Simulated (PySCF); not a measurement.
# C₄H₅F: core binding energies at several levels of theory

Aim: compute the core binding energies of C₄H₅F (`F[C@]12C[C@H]1C2`) at several levels, and see how far they spread and what each costs.

The runs use PySCF 2.14.0, with density-fitted response routines of our own; the level of theory stands in each step. All values are computed, except where a source is named. Atoms are numbered from 0 throughout.

**1. The molecule as given**

10 atoms, charge 0, multiplicity 1; geometry from: GFN2-xTB. The atoms were then displaced at random by about 0.01 Å, so the start is not that level's minimum.

Bonds of the start (Å): F0–C1 1.34, C1–C2 1.47, C2–C3 1.47, C3–C4 1.53, C3–C1 1.48, C4–C1 1.48, C2–H5 1.09, C2–H6 1.10, C3–H7 1.07, C4–H8 1.11, C4–H9 1.08.

**2. Optimising the geometry at PBE0-D3(BJ)/def2-SVP**

What the job is given:

```
{"job": {"xc": "PBE0", "basis": "def2-SVP", "d3": "d3bj", "grid": 1, "shake": 0.01, "kind": "geom"}, "charge": 0, "multiplicity": 1}
F     -0.262210    -0.046670    -2.073990
C     -0.091080     0.162470    -0.763210
C      1.143430     0.128490     0.037250
C      0.016650    -0.732840     0.405260
C     -1.062780     0.345380     0.336740
H      2.021760    -0.354770    -0.389980
H      1.419930     0.983250     0.667230
H     -0.082870    -1.780060     0.572070
H     -0.965870     1.226950     1.008100
H     -2.086520     0.046860     0.179480
```

Launch:

```
$ OMP_NUM_THREADS=1 python probes_run.py task.json out
```

One launch serves the whole session: the jobs run in the order shown.

Standard output:

```text
step   0  E = -254.71709664  max force = 0.026441
step   1  E = -254.71350014  max force = 0.026316
step   2  E = -254.71776345  max force = 0.008991
step   3  E = -254.71899544  max force = 0.005307
step   4  E = -254.71966493  max force = 0.005695
step   5  E = -254.72012515  max force = 0.004571
step   6  E = -254.72025834  max force = 0.001547
step   7  E = -254.72027952  max force = 0.000447
step   8  E = -254.72028281  max force = 0.000193
optimisation converged
```

Run time: 44 s. Hardware: 1 thread of Arm Neoverse N1, shared host; peak memory 0.4 GiB.

Along the way: (the energy doesn't fall at every step)

```csv
step,energy from step 0 (eV),largest force component (eV/Å)
0,0.0000,1.3597
1,0.0979,1.3532
2,-0.0181,0.4623
3,-0.0517,0.2729
4,-0.0699,0.2928
5,-0.0824,0.2351
6,-0.0860,0.0795
7,-0.0866,0.0230
8,-0.0867,0.0099
```

Distances of close pairs at the start and the end, largest changes first:

```csv
bond,before (Å),after (Å),change (Å)
C2–C3,1.465,1.508,+0.043
C3–H7,1.065,1.088,+0.023
C3–C4,1.527,1.508,-0.019
C4–H9,1.078,1.096,+0.018
C1–C3,1.476,1.459,-0.017
C4–H8,1.112,1.101,-0.011
C2–H5,1.090,1.096,+0.006
C1–C2,1.472,1.476,+0.005
```

The next job starts from the end point, and lists it.

```csv
at the end point,value
point group (found at 0.08 Å tolerance),Cs
"rotational constants (GHz, main isotopes)","8.863, 5.801, 4.326"
dipole moment (D),1.05
```

**3. Core holes by ΔSCF: SCAN, X2C**

What the job is given:

```
{"job": {"kind": "xps"}, "charge": 0, "multiplicity": 1}
F     -1.186543     1.562402    -0.579914
C     -0.339956     0.664848    -0.072042
C      1.030164     0.324983    -0.504761
C     -0.043730    -0.728135    -0.389898
C     -0.580404    -0.354425     0.969080
H      1.290087     0.623373    -1.527062
H      1.871563     0.348491     0.205595
H     -0.423729    -1.428139    -1.130907
H      0.062437    -0.416328     1.861224
H     -1.632107    -0.606743     1.147510
```

With the program's defaults for keys left out, this is: delta-SCF UKS SCAN, pcX-2 on the ionised atom, pcseg-1 elsewhere, spin-free X2C.

Standard output:

```text
ground state, core basis on atom 0 (F), 126 functions
  cycle   1  E = -255.17506101  |g| = 5.49e-01
  cycle   2  E = -255.12782662  |g| = 7.91e-01
  cycle   3  E = -255.22782611  |g| = 8.90e-02
  cycle   4  E = -255.22912114  |g| = 3.56e-02
  cycle   5  E = -255.22938886  |g| = 6.90e-03
  cycle   6  E = -255.22939424  |g| = 5.05e-03
  cycle   7  E = -255.22940014  |g| = 3.77e-04
  E(ground) = -255.23568263 Eh
hole in F 1s of atom 0
  cycle   1  E = -228.86399982  |g| = 2.58e+00
  cycle   2  E = -228.34232071  |g| = 2.36e+00
  cycle   3  E = -229.45920998  |g| = 7.72e-01
  cycle   4  E = -229.64791086  |g| = 4.72e-01
  cycle   5  E = -229.75647007  |g| = 5.51e-02
  cycle   6  E = -229.75736149  |g| = 3.03e-02
  cycle   7  E = -229.75783116  |g| = 4.46e-03
  cycle   8  E = -229.75783958  |g| = 1.53e-03
  cycle   9  E = -229.75784054  |g| = 6.55e-04
  cycle  10  E = -229.75784059  |g| = 1.52e-04
  E(ion) = -229.76887980 Eh   <S^2> = 0.7572   hole on atom = 1.000   binding energy = 692.987 eV
ground state, core basis on atom 1 (C), 126 functions
  cycle   1  E = -255.18981975  |g| = 1.00e-01
  cycle   2  E = -255.18754164  |g| = 1.44e-01
  cycle   3  E = -255.19079337  |g| = 1.99e-02
  cycle   4  E = -255.19085680  |g| = 5.69e-03
  cycle   5  E = -255.19086473  |g| = 1.23e-03
  cycle   6  E = -255.19086646  |g| = 3.06e-04
  E(ground) = -255.19491100 Eh
hole in C 1s of atom 1
  cycle   1  E = -243.85221592  |g| = 1.52e+00
  cycle   2  E = -242.68801033  |g| = 2.22e+00
  cycle   3  E = -244.34885125  |g| = 4.26e-01
  cycle   4  E = -244.40432450  |g| = 1.89e-01
  cycle   5  E = -244.41677414  |g| = 6.11e-02
  cycle   6  E = -244.41833601  |g| = 1.50e-02
  cycle   7  E = -244.41842918  |g| = 8.69e-03
  cycle   8  E = -244.41846805  |g| = 4.03e-03
  cycle   9  E = -244.41847720  |g| = 1.98e-03
  cycle  10  E = -244.41848070  |g| = 5.87e-04
  cycle  11  E = -244.41848113  |g| = 1.33e-04
  E(ion) = -244.42241265 Eh   <S^2> = 0.7772   hole on atom = 1.000   binding energy = 293.135 eV
ground state, core basis on atom 2 (C), 126 functions
  cycle   1  E = -255.18480338  |g| = 5.77e-02
  cycle   2  E = -255.18475767  |g| = 2.18e-02
  cycle   3  E = -255.18471578  |g| = 2.62e-02
  cycle   4  E = -255.18486796  |g| = 3.77e-03
  cycle   5  E = -255.18486972  |g| = 5.85e-04
  cycle   6  E = -255.18487029  |g| = 1.17e-04
  E(ground) = -255.18932804 Eh
hole in C 1s of atom 2
  cycle   1  E = -243.91464859  |g| = 1.51e+00
  cycle   2  E = -243.09757169  |g| = 1.93e+00
  cycle   3  E = -244.40993416  |g| = 4.16e-01
  cycle   4  E = -244.45589105  |g| = 2.53e-01
  cycle   5  E = -244.47578330  |g| = 6.63e-02
  cycle   6  E = -244.47705464  |g| = 2.48e-02
  cycle   7  E = -244.47734788  |g| = 6.57e-03
  cycle   8  E = -244.47736801  |g| = 3.82e-03
  cycle   9  E = -244.47737650  |g| = 1.44e-03
  cycle  10  E = -244.47737749  |g| = 6.84e-04
  cycle  11  E = -244.47737790  |g| = 2.81e-04
  E(ion) = -244.48133358 Eh   <S^2> = 0.7704   hole on atom = 1.000   binding energy = 291.379 eV
ground state, core basis on atom 3 (C), 126 functions
  cycle   1  E = -255.18627555  |g| = 5.83e-02
  cycle   2  E = -255.18623032  |g| = 2.21e-02
  cycle   3  E = -255.18620790  |g| = 2.37e-02
  cycle   4  E = -255.18634864  |g| = 3.13e-03
  cycle   5  E = -255.18634950  |g| = 6.61e-04
  cycle   6  E = -255.18634966  |g| = 1.55e-04
  E(ground) = -255.19109289 Eh
hole in C 1s of atom 3
  cycle   1  E = -243.91895971  |g| = 1.52e+00
  cycle   2  E = -242.90122761  |g| = 2.07e+00
  cycle   3  E = -244.41048854  |g| = 4.56e-01
  cycle   4  E = -244.46640326  |g| = 2.81e-01
  cycle   5  E = -244.49001539  |g| = 8.19e-02
  cycle   6  E = -244.49220672  |g| = 2.29e-02
  cycle   7  E = -244.49244756  |g| = 7.91e-03
  cycle   8  E = -244.49248235  |g| = 3.14e-03
  cycle   9  E = -244.49248848  |g| = 1.79e-03
  cycle  10  E = -244.49249188  |g| = 5.10e-04
  cycle  11  E = -244.49249294  |g| = 7.31e-05
  E(ion) = -244.49633568 Eh   <S^2> = 0.7739   hole on atom = 1.000   binding energy = 291.019 eV
```

It took 35 s on 1 thread of Arm Neoverse N1, shared host; peak memory 0.45 GiB.

The holes in one table. −ε is the ground-state orbital energy:

```csv
hole,stands for,environment,ΔSCF (eV),−ε (eV),⟨S²⟩
F1s on F0,F0,fluorine on an sp3 carbon,692.99,667.0,0.757
C1s on C1,C1,three-membered-ring carbon bearing a halogen,293.13,276.2,0.777
C1s on C2,"C2, C4",three-membered-ring carbon,291.38,274.3,0.770
C1s on C3,C3,three-membered-ring carbon,291.02,274.3,0.774
```

Each hole run stands for the others of its class of like atoms.

**4. Core-electron binding energies: B3LYP, X2C**

The job, as its differences from that of step 3:

```diff
@@ -1,2 +1,2 @@
-{"job": {"kind": "xps"}, "charge": 0, "multiplicity": 1}
+{"job": {"kind": "xps", "xc": "B3LYP"}, "charge": 0, "multiplicity": 1}
 F     -1.186543     1.562402    -0.579914
```

Level: delta-SCF UKS B3LYP, pcX-2 on the ionised atom, pcseg-1 elsewhere, spin-free X2C.

Standard output:

```text
ground state, core basis on atom 0 (F), 126 functions
  cycle   1  E = -255.29811253  |g| = 4.93e-01
  cycle   2  E = -255.26795208  |g| = 6.85e-01
  cycle   3  E = -255.33982141  |g| = 6.22e-02
  cycle   4  E = -255.34042616  |g| = 2.86e-02
  cycle   5  E = -255.34060946  |g| = 4.58e-03
  cycle   6  E = -255.34061233  |g| = 2.90e-03
  cycle   7  E = -255.34061456  |g| = 1.64e-04
  E(ground) = -255.34025583 Eh
hole in F 1s of atom 0
  cycle   1  E = -228.98443308  |g| = 2.60e+00
  cycle   2  E = -228.70777048  |g| = 2.27e+00
  cycle   3  E = -229.72975645  |g| = 5.88e-01
  cycle   4  E = -229.80882594  |g| = 4.00e-01
  cycle   5  E = -229.88448553  |g| = 3.36e-02
  cycle   6  E = -229.88479777  |g| = 1.94e-02
  cycle   7  E = -229.88498904  |g| = 1.58e-03
  cycle   8  E = -229.88498945  |g| = 7.40e-04
  cycle   9  E = -229.88498995  |g| = 2.48e-04
  E(ion) = -229.88464499 Eh   <S^2> = 0.7550   hole on atom = 1.000   binding energy = 692.682 eV
ground state, core basis on atom 1 (C), 126 functions
  cycle   1  E = -255.29462801  |g| = 7.88e-02
  cycle   2  E = -255.29353770  |g| = 1.06e-01
  cycle   3  E = -255.29534195  |g| = 9.95e-03
  cycle   4  E = -255.29535689  |g| = 2.78e-03
  cycle   5  E = -255.29535838  |g| = 3.98e-04
  E(ground) = -255.29481520 Eh
hole in C 1s of atom 1
  cycle   1  E = -243.95902167  |g| = 1.53e+00
  cycle   2  E = -243.03903268  |g| = 2.10e+00
  cycle   3  E = -244.47298195  |g| = 3.52e-01
  cycle   4  E = -244.51083684  |g| = 1.59e-01
  cycle   5  E = -244.51912517  |g| = 4.17e-02
  cycle   6  E = -244.51978732  |g| = 1.16e-02
  cycle   7  E = -244.51984921  |g| = 3.01e-03
  cycle   8  E = -244.51985412  |g| = 1.61e-03
  cycle   9  E = -244.51985631  |g| = 5.82e-04
  cycle  10  E = -244.51985689  |g| = 1.21e-04
  E(ion) = -244.51936517 Eh   <S^2> = 0.7627   hole on atom = 1.000   binding energy = 293.215 eV
ground state, core basis on atom 2 (C), 126 functions
  cycle   1  E = -255.29035975  |g| = 4.55e-02
  cycle   2  E = -255.29028713  |g| = 2.84e-02
  cycle   3  E = -255.29039483  |g| = 1.71e-02
  cycle   4  E = -255.29045459  |g| = 1.81e-03
  cycle   5  E = -255.29045570  |g| = 3.22e-04
  E(ground) = -255.29001728 Eh
hole in C 1s of atom 2
  cycle   1  E = -244.02353282  |g| = 1.52e+00
  cycle   2  E = -243.39733017  |g| = 1.83e+00
  cycle   3  E = -244.53775669  |g| = 3.22e-01
  cycle   4  E = -244.56916703  |g| = 1.66e-01
  cycle   5  E = -244.57807787  |g| = 3.69e-02
  cycle   6  E = -244.57850475  |g| = 1.25e-02
  cycle   7  E = -244.57858072  |g| = 2.10e-03
  cycle   8  E = -244.57858434  |g| = 1.21e-03
  cycle   9  E = -244.57858599  |g| = 6.58e-04
  cycle  10  E = -244.57858598  |g| = 1.65e-04
  E(ion) = -244.57818756 Eh   <S^2> = 0.7607   hole on atom = 1.000   binding energy = 291.484 eV
ground state, core basis on atom 3 (C), 126 functions
  cycle   1  E = -255.29129342  |g| = 4.36e-02
  cycle   2  E = -255.29123840  |g| = 2.27e-02
  cycle   3  E = -255.29127762  |g| = 1.84e-02
  cycle   4  E = -255.29135737  |g| = 2.19e-03
  cycle   5  E = -255.29135814  |g| = 2.71e-04
  E(ground) = -255.29092313 Eh
hole in C 1s of atom 3
  cycle   1  E = -244.02663898  |g| = 1.53e+00
  cycle   2  E = -243.20543302  |g| = 1.98e+00
  cycle   3  E = -244.54270371  |g| = 3.54e-01
  cycle   4  E = -244.58075366  |g| = 1.86e-01
  cycle   5  E = -244.59148155  |g| = 4.76e-02
  cycle   6  E = -244.59223834  |g| = 1.26e-02
  cycle   7  E = -244.59231397  |g| = 2.52e-03
  cycle   8  E = -244.59231969  |g| = 1.24e-03
  cycle   9  E = -244.59232015  |g| = 6.11e-04
  cycle  10  E = -244.59232073  |g| = 1.06e-04
  E(ion) = -244.59192334 Eh   <S^2> = 0.7619   hole on atom = 1.000   binding energy = 291.135 eV
```

Wall time 34 s (1 thread of Arm Neoverse N1, shared host); peak memory 0.48 GiB.

Binding energies by hole, beside the orbital energy of the ground state; the difference holds orbital relaxation and, for a density functional, its self-interaction error:

```csv
hole,stands for,environment,ΔSCF (eV),−ε (eV),⟨S²⟩
F1s on F0,F0,fluorine on an sp3 carbon,692.68,672.5,0.755
C1s on C1,C1,three-membered-ring carbon bearing a halogen,293.21,279.6,0.763
C1s on C2,"C2, C4",three-membered-ring carbon,291.48,277.7,0.761
C1s on C3,C3,three-membered-ring carbon,291.13,277.6,0.762
```

Each hole run stands for the others of its class of like atoms.

**5. Core holes by ΔSCF: PBE0, X2C**

The job, as its differences from that of step 4:

```diff
@@ -1,2 +1,2 @@
-{"job": {"kind": "xps", "xc": "B3LYP"}, "charge": 0, "multiplicity": 1}
+{"job": {"kind": "xps", "xc": "PBE0"}, "charge": 0, "multiplicity": 1}
 F     -1.186543     1.562402    -0.579914
```

Level: delta-SCF UKS PBE0, pcX-2 on the ionised atom, pcseg-1 elsewhere, spin-free X2C.

Standard output:

```text
ground state, core basis on atom 0 (F), 126 functions
  cycle   1  E = -255.02312136  |g| = 4.49e-01
  cycle   2  E = -255.00654247  |g| = 5.85e-01
  cycle   3  E = -255.05812411  |g| = 5.23e-02
  cycle   4  E = -255.05853706  |g| = 2.47e-02
  cycle   5  E = -255.05867668  |g| = 3.96e-03
  cycle   6  E = -255.05867994  |g| = 2.22e-03
  cycle   7  E = -255.05868045  |g| = 2.02e-04
  E(ground) = -255.05836905 Eh
hole in F 1s of atom 0
  cycle   1  E = -228.72045466  |g| = 2.60e+00
  cycle   2  E = -228.59035811  |g| = 2.15e+00
  cycle   3  E = -229.50500703  |g| = 5.21e-01
  cycle   4  E = -229.56704546  |g| = 3.46e-01
  cycle   5  E = -229.62352774  |g| = 2.86e-02
  cycle   6  E = -229.62378351  |g| = 1.51e-02
  cycle   7  E = -229.62389830  |g| = 1.28e-03
  cycle   8  E = -229.62389868  |g| = 5.67e-04
  cycle   9  E = -229.62389931  |g| = 2.44e-04
  E(ion) = -229.62360069 Eh   <S^2> = 0.7557   hole on atom = 1.000   binding energy = 692.115 eV
ground state, core basis on atom 1 (C), 126 functions
  cycle   1  E = -255.01351740  |g| = 9.72e-02
  cycle   2  E = -255.01239209  |g| = 1.14e-01
  cycle   3  E = -255.01445097  |g| = 1.54e-02
  cycle   4  E = -255.01448801  |g| = 2.83e-03
  cycle   5  E = -255.01449204  |g| = 4.44e-04
  E(ground) = -255.01401791 Eh
hole in C 1s of atom 1
  cycle   1  E = -243.69840949  |g| = 1.53e+00
  cycle   2  E = -242.95128227  |g| = 1.96e+00
  cycle   3  E = -244.21282485  |g| = 3.43e-01
  cycle   4  E = -244.25080069  |g| = 1.37e-01
  cycle   5  E = -244.25696254  |g| = 3.59e-02
  cycle   6  E = -244.25747120  |g| = 9.51e-03
  cycle   7  E = -244.25751457  |g| = 3.11e-03
  cycle   8  E = -244.25752323  |g| = 1.65e-03
  cycle   9  E = -244.25752556  |g| = 6.55e-04
  cycle  10  E = -244.25752611  |g| = 1.34e-04
  E(ion) = -244.25710449 Eh   <S^2> = 0.7672   hole on atom = 1.000   binding energy = 292.711 eV
ground state, core basis on atom 2 (C), 126 functions
  cycle   1  E = -255.00841902  |g| = 6.13e-02
  cycle   2  E = -255.00835893  |g| = 2.81e-02
  cycle   3  E = -255.00842490  |g| = 2.22e-02
  cycle   4  E = -255.00853241  |g| = 1.65e-03
  cycle   5  E = -255.00853212  |g| = 2.90e-04
  E(ground) = -255.00813433 Eh
hole in C 1s of atom 2
  cycle   1  E = -243.76244369  |g| = 1.52e+00
  cycle   2  E = -243.28758530  |g| = 1.70e+00
  cycle   3  E = -244.27871192  |g| = 3.06e-01
  cycle   4  E = -244.30945233  |g| = 1.39e-01
  cycle   5  E = -244.31576799  |g| = 3.15e-02
  cycle   6  E = -244.31608816  |g| = 1.04e-02
  cycle   7  E = -244.31614189  |g| = 2.19e-03
  cycle   8  E = -244.31614770  |g| = 1.10e-03
  cycle   9  E = -244.31614884  |g| = 6.75e-04
  cycle  10  E = -244.31614951  |g| = 1.56e-04
  E(ion) = -244.31579844 Eh   <S^2> = 0.7642   hole on atom = 1.000   binding energy = 290.953 eV
ground state, core basis on atom 3 (C), 126 functions
  cycle   1  E = -255.00999059  |g| = 6.00e-02
  cycle   2  E = -255.00995414  |g| = 2.19e-02
  cycle   3  E = -255.00996116  |g| = 2.10e-02
  cycle   4  E = -255.01006608  |g| = 1.77e-03
  cycle   5  E = -255.01006711  |g| = 2.82e-04
  E(ground) = -255.00968824 Eh
hole in C 1s of atom 3
  cycle   1  E = -243.76529250  |g| = 1.53e+00
  cycle   2  E = -243.11202465  |g| = 1.85e+00
  cycle   3  E = -244.28322692  |g| = 3.39e-01
  cycle   4  E = -244.32124308  |g| = 1.56e-01
  cycle   5  E = -244.32889227  |g| = 4.05e-02
  cycle   6  E = -244.32944940  |g| = 1.06e-02
  cycle   7  E = -244.32950511  |g| = 2.67e-03
  cycle   8  E = -244.32951145  |g| = 1.29e-03
  cycle   9  E = -244.32951321  |g| = 6.67e-04
  cycle  10  E = -244.32951375  |g| = 1.12e-04
  E(ion) = -244.32917274 Eh   <S^2> = 0.7659   hole on atom = 1.000   binding energy = 290.632 eV
```

It took 33 s on 1 thread of Arm Neoverse N1, shared host; peak memory 0.48 GiB.

Binding energies by hole, beside the orbital energy of the ground state; the difference holds orbital relaxation and, for a density functional, its self-interaction error:

```csv
hole,stands for,environment,ΔSCF (eV),−ε (eV),⟨S²⟩
F1s on F0,F0,fluorine on an sp3 carbon,692.12,674.9,0.756
C1s on C1,C1,three-membered-ring carbon bearing a halogen,292.71,280.9,0.767
C1s on C2,"C2, C4",three-membered-ring carbon,290.95,279.0,0.764
C1s on C3,C3,three-membered-ring carbon,290.63,279.0,0.766
```

Each hole run stands for the others of its class of like atoms.

**6. Core-electron binding energies: PBE, X2C**

The job, as its differences from that of step 5:

```diff
@@ -1,2 +1,2 @@
-{"job": {"kind": "xps", "xc": "PBE0"}, "charge": 0, "multiplicity": 1}
+{"job": {"kind": "xps", "xc": "PBE"}, "charge": 0, "multiplicity": 1}
 F     -1.186543     1.562402    -0.579914
```

With the program's defaults for keys left out, this is: delta-SCF UKS PBE, pcX-2 on the ionised atom, pcseg-1 elsewhere, spin-free X2C.

Standard output:

```text
ground state, core basis on atom 0 (F), 126 functions
  cycle   1  E = -254.99010628  |g| = 5.24e-01
  cycle   2  E = -254.91575987  |g| = 8.39e-01
  cycle   3  E = -255.04353161  |g| = 8.01e-02
  cycle   4  E = -255.04462393  |g| = 3.68e-02
  cycle   5  E = -255.04491928  |g| = 3.28e-03
  cycle   6  E = -255.04492037  |g| = 2.40e-03
  cycle   7  E = -255.04492156  |g| = 3.04e-04
  E(ground) = -255.04450201 Eh
hole in F 1s of atom 0
  cycle   1  E = -228.71263601  |g| = 2.61e+00
  cycle   2  E = -227.74238774  |g| = 2.67e+00
  cycle   3  E = -229.14309869  |g| = 9.70e-01
  cycle   4  E = -229.44829435  |g| = 5.97e-01
  cycle   5  E = -229.61699682  |g| = 7.19e-02
  cycle   6  E = -229.61773359  |g| = 5.23e-02
  cycle   7  E = -229.61910700  |g| = 5.83e-03
  cycle   8  E = -229.61911910  |g| = 2.62e-03
  cycle   9  E = -229.61912317  |g| = 4.11e-04
  E(ion) = -229.61871414 Eh   <S^2> = 0.7545   hole on atom = 1.000   binding energy = 691.871 eV
ground state, core basis on atom 1 (C), 126 functions
  cycle   1  E = -254.99926915  |g| = 1.07e-01
  cycle   2  E = -254.99633293  |g| = 1.55e-01
  cycle   3  E = -255.00014545  |g| = 2.90e-02
  cycle   4  E = -255.00027750  |g| = 6.57e-03
  cycle   5  E = -255.00028790  |g| = 1.11e-03
  cycle   6  E = -255.00028873  |g| = 2.64e-04
  E(ground) = -254.99964510 Eh
hole in C 1s of atom 1
  cycle   1  E = -243.70056721  |g| = 1.54e+00
  cycle   2  E = -242.12078682  |g| = 2.47e+00
  cycle   3  E = -244.18097004  |g| = 4.45e-01
  cycle   4  E = -244.23590244  |g| = 2.38e-01
  cycle   5  E = -244.25666998  |g| = 7.40e-02
  cycle   6  E = -244.25911143  |g| = 1.54e-02
  cycle   7  E = -244.25922648  |g| = 3.16e-03
  cycle   8  E = -244.25923087  |g| = 6.88e-04
  cycle   9  E = -244.25923141  |g| = 5.27e-04
  cycle  10  E = -244.25923118  |g| = 2.08e-04
  E(ion) = -244.25865234 Eh   <S^2> = 0.7631   hole on atom = 1.000   binding energy = 292.277 eV
ground state, core basis on atom 2 (C), 126 functions
  cycle   1  E = -254.99495160  |g| = 7.58e-02
  cycle   2  E = -254.99466065  |g| = 4.56e-02
  cycle   3  E = -254.99470953  |g| = 4.29e-02
  cycle   4  E = -254.99509022  |g| = 3.38e-03
  cycle   5  E = -254.99509209  |g| = 7.84e-04
  cycle   6  E = -254.99509376  |g| = 1.06e-04
  E(ground) = -254.99455395 Eh
hole in C 1s of atom 2
  cycle   1  E = -243.76370024  |g| = 1.53e+00
  cycle   2  E = -242.57980938  |g| = 2.18e+00
  cycle   3  E = -244.23787449  |g| = 4.50e-01
  cycle   4  E = -244.28205002  |g| = 3.28e-01
  cycle   5  E = -244.31594713  |g| = 7.69e-02
  cycle   6  E = -244.31788881  |g| = 2.86e-02
  cycle   7  E = -244.31828445  |g| = 4.82e-03
  cycle   8  E = -244.31829098  |g| = 3.11e-03
  cycle   9  E = -244.31829518  |g| = 5.57e-04
  cycle  10  E = -244.31829598  |g| = 3.18e-04
  E(ion) = -244.31781528 Eh   <S^2> = 0.7613   hole on atom = 1.000   binding energy = 290.529 eV
ground state, core basis on atom 3 (C), 126 functions
  cycle   1  E = -254.99604300  |g| = 7.43e-02
  cycle   2  E = -254.99584023  |g| = 3.53e-02
  cycle   3  E = -254.99566797  |g| = 4.40e-02
  cycle   4  E = -254.99613093  |g| = 5.42e-03
  cycle   5  E = -254.99613781  |g| = 7.50e-04
  cycle   6  E = -254.99613756  |g| = 1.55e-04
  E(ground) = -254.99561685 Eh
hole in C 1s of atom 3
  cycle   1  E = -243.76451074  |g| = 1.54e+00
  cycle   2  E = -242.33363659  |g| = 2.33e+00
  cycle   3  E = -244.23616014  |g| = 4.85e-01
  cycle   4  E = -244.28657536  |g| = 3.58e-01
  cycle   5  E = -244.32558045  |g| = 9.62e-02
  cycle   6  E = -244.32891158  |g| = 2.56e-02
  cycle   7  E = -244.32922486  |g| = 4.36e-03
  cycle   8  E = -244.32923151  |g| = 2.29e-03
  cycle   9  E = -244.32923379  |g| = 5.26e-04
  cycle  10  E = -244.32923432  |g| = 1.05e-04
  E(ion) = -244.32875649 Eh   <S^2> = 0.7625   hole on atom = 1.000   binding energy = 290.260 eV
```

Wall time 21 s (1 thread of Arm Neoverse N1, shared host); peak memory 0.48 GiB.

The holes in one table. −ε is the ground-state orbital energy:

```csv
hole,stands for,environment,ΔSCF (eV),−ε (eV),⟨S²⟩
F1s on F0,F0,fluorine on an sp3 carbon,691.87,660.9,0.755
C1s on C1,C1,three-membered-ring carbon bearing a halogen,292.28,271.6,0.763
C1s on C2,"C2, C4",three-membered-ring carbon,290.53,269.7,0.761
C1s on C3,C3,three-membered-ring carbon,290.26,269.7,0.762
```

Each hole run stands for the others of its class of like atoms.

(Continued in part 2 of 2.)
